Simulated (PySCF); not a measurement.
Job for PySCF: R-MP2/6-31G* on CH4O (SMILES CO), a point of a bond scan (R = 1.684 Å).

```python
from pyscf import gto, scf, dft, mp
from pyscf.data.elements import chemcore

mol = gto.M(
    atom='''
    C    -0.62975669    0.15473928    0.15036511
    O     0.67883928   -0.24765555   -0.22921204
    H    -0.79856416    0.05001788    1.22795987
    H    -1.32460837   -0.50222009   -0.37088788
    H    -0.84623247    1.18809559   -0.14286853
    H     1.79602461    0.74034349    0.55218798
    ''',
    basis='6-31g*',
    cart=True,
    charge=0, spin=0, verbose=3, max_memory=1800)
mf = scf.RHF(mol)
mf.conv_tol = 1e-8
mf.max_cycle = 100
mf.kernel()
if not mf.converged:
    mf = mf.newton().run(mf.mo_coeff, mf.mo_occ)
pt = mp.MP2(mf, frozen=chemcore(mol)).run()
```

It printed:

```
converged SCF energy = -114.875531927713
E(RMP2) = -115.221567070579  E_corr = -0.346035142865929
E(SCS-RMP2) = -115.220519655515  E_corr = -0.344987727801463
```

The calculation finished and met its thresholds.

Cost: very roughly 0.23 core-seconds.
